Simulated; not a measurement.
Born–Oppenheimer molecular dynamics of AlH$_{3}$O$_{2}$ (6 atoms, charge 0, multiplicity 1). It starts at the highest image of a converged band, a first-order saddle point between two minima.

These are results of an electronic-structure code, UKS PBE-D4/def2-SVP, not measurements.

```json
{
 "ensemble": "NVE (velocity Verlet)",
 "time step": "0.5 fs",
 "steps asked": "200",
 "starting velocities drawn for": "300 K",
 "seed": "7926"
}
```

Frames 5 fs apart, positions in Å, forces in eV/Å.

Velocities at 20.0 fs (Å/ps):

```
O 0.13 1.20 -0.82
Al -0.23 0.12 -1.57
O 0.26 -0.88 2.17
H -11.66 -18.30 17.30
H 5.07 9.48 -9.91
H 6.45 0.55 13.27
```

```xyz
6
Properties=species:S:1:pos:R:3:forces:R:3 time_fs=20.0 energy_less_start_eV=0.084 T=141
O -1.116 -0.627 -0.690 1.36 0.50 -0.60
Al 0.247 0.323 -0.330 0.74 -0.09 -0.60
O 1.191 0.063 1.093 0.16 0.94 -0.89
H -1.979 -0.802 -0.378 -1.58 -0.38 0.62
H 0.952 1.174 -1.532 -0.35 -0.18 0.55
H 0.856 -0.555 1.730 -0.33 -0.79 0.92
6
Properties=species:S:1:pos:R:3:forces:R:3 time_fs=25.0 energy_less_start_eV=0.038 T=229
O -1.120 -0.621 -0.694 -1.08 -0.09 0.21
Al 0.249 0.323 -0.340 0.70 -0.35 0.13
O 1.190 0.061 1.102 -0.57 -0.32 0.33
H -1.985 -0.882 -0.304 0.90 0.24 -0.30
H 0.932 1.193 -1.510 -0.23 -0.09 0.35
H 0.888 -0.562 1.812 0.28 0.62 -0.73
6
Properties=species:S:1:pos:R:3:forces:R:3 time_fs=30.0 energy_less_start_eV=0.018 T=267
O -1.132 -0.613 -0.698 -0.59 0.05 0.11
Al 0.258 0.320 -0.348 0.04 -1.15 1.29
O 1.184 0.060 1.108 -0.19 0.61 -0.89
H -1.915 -0.962 -0.230 0.60 0.20 -0.22
H 0.868 1.205 -1.423 0.30 0.58 -0.58
H 0.944 -0.519 1.837 -0.16 -0.28 0.28
6
Properties=species:S:1:pos:R:3:forces:R:3 time_fs=35.0 energy_less_start_eV=-0.034 T=367
O -1.146 -0.602 -0.704 0.86 0.83 -0.78
Al 0.267 0.307 -0.347 0.11 -0.38 0.35
O 1.175 0.065 1.106 -0.10 0.27 -0.33
H -1.801 -1.023 -0.167 -0.70 -0.56 0.69
H 0.850 1.319 -1.431 -0.10 -0.14 0.16
H 0.978 -0.499 1.868 -0.06 -0.02 -0.09
6
Properties=species:S:1:pos:R:3:forces:R:3 time_fs=40.0 energy_less_start_eV=0.006 T=292
O -1.158 -0.584 -0.714 -1.03 -0.89 1.17
Al 0.277 0.292 -0.342 0.00 0.36 -0.43
O 1.164 0.074 1.099 0.09 -0.26 0.67
H -1.695 -1.129 -0.049 1.10 1.01 -1.27
H 0.816 1.409 -1.414 -0.23 -0.57 0.47
H 0.999 -0.487 1.886 0.07 0.35 -0.60
6
Properties=species:S:1:pos:R:3:forces:R:3 time_fs=45.0 energy_less_start_eV=0.011 T=283
O -1.174 -0.571 -0.718 1.02 1.33 -1.25
Al 0.287 0.278 -0.340 -0.68 -0.09 -0.21
O 1.155 0.084 1.095 0.49 0.58 -0.46
H -1.494 -1.147 -0.055 -0.91 -1.41 1.35
H 0.739 1.391 -1.310 0.22 0.29 -0.37
H 1.017 -0.459 1.857 -0.14 -0.70 0.94
6
Properties=species:S:1:pos:R:3:forces:R:3 time_fs=50.0 energy_less_start_eV=0.071 T=165
O -1.185 -0.552 -0.724 -0.11 -1.54 1.56
Al 0.291 0.264 -0.341 -0.66 0.27 -0.37
O 1.152 0.095 1.095 0.33 -0.87 1.60
H -1.367 -1.257 -0.009 0.04 1.20 -1.47
H 0.704 1.424 -1.276 0.25 0.28 -0.38
H 1.028 -0.484 1.890 0.15 0.66 -0.95
6
Properties=species:S:1:pos:R:3:forces:R:3 time_fs=55.0 energy_less_start_eV=0.076 T=156
O -1.193 -0.545 -0.718 0.50 0.76 -0.65
Al 0.289 0.254 -0.345 -0.02 1.39 -0.71
O 1.155 0.101 1.108 0.34 0.48 -0.68
H -1.283 -1.278 -0.124 -0.62 -1.28 0.76
H 0.722 1.503 -1.317 -0.09 -0.65 0.36
H 1.052 -0.468 1.857 -0.11 -0.70 0.91
6
Properties=species:S:1:pos:R:3:forces:R:3 time_fs=60.0 energy_less_start_eV=0.015 T=272
O -1.197 -0.539 -0.713 0.02 -1.42 0.64
Al 0.287 0.254 -0.354 0.09 0.71 0.32
O 1.162 0.107 1.120 -0.01 -0.52 0.29
H -1.312 -1.393 -0.205 -0.15 1.01 -0.67
H 0.728 1.455 -1.297 0.04 -0.19 0.00
H 1.068 -0.500 1.886 0.01 0.41 -0.58
6
Properties=species:S:1:pos:R:3:forces:R:3 time_fs=65.0 energy_less_start_eV=-0.005 T=309
O -1.198 -0.543 -0.703 0.19 -0.35 -0.06
Al 0.286 0.260 -0.360 -0.16 -0.43 1.36
O 1.170 0.109 1.131 -0.14 -0.01 -0.62
H -1.407 -1.433 -0.369 -0.08 0.22 -0.02
H 0.750 1.374 -1.286 0.29 0.58 -0.60
H 1.075 -0.509 1.870 -0.09 -0.01 -0.06
6
Properties=species:S:1:pos:R:3:forces:R:3 time_fs=70.0 energy_less_start_eV=-0.016 T=331
O -1.196 -0.552 -0.696 0.53 0.56 -0.25
Al 0.283 0.264 -0.356 0.08 0.12 0.48
O 1.175 0.111 1.133 -0.13 0.34 -1.00
H -1.513 -1.437 -0.512 -0.14 -0.39 0.21
H 0.822 1.387 -1.381 -0.18 -0.34 0.27
H 1.061 -0.522 1.845 -0.16 -0.29 0.29
6
Properties=species:S:1:pos:R:3:forces:R:3 time_fs=75.0 energy_less_start_eV=0.046 T=214
O -1.188 -0.558 -0.690 -0.39 -1.21 -0.06
Al 0.281 0.269 -0.347 -0.07 0.01 -0.11
O 1.179 0.116 1.123 -0.21 -0.63 0.37
H -1.636 -1.451 -0.640 0.87 1.55 0.06
H 0.861 1.341 -1.430 -0.28 -0.40 0.45
H 1.017 -0.555 1.833 0.07 0.68 -0.72
```

Of the whole run (100 fs, mean temperature of the second half 207 K): The conserved energy stayed within 0.4 meV per atom of its start (net change 0.18 meV per atom), so the integration is sound. A run of 0.1 ps of so small a system gives no equilibrium averages. The orbitals stay closed-shell, which can raise the energy where a bond breaks towards radicals; this wasn't checked here.

The run took 6.8 min on 1 thread of Arm Neoverse V1, on a shared host, peak memory 0.11 GiB.
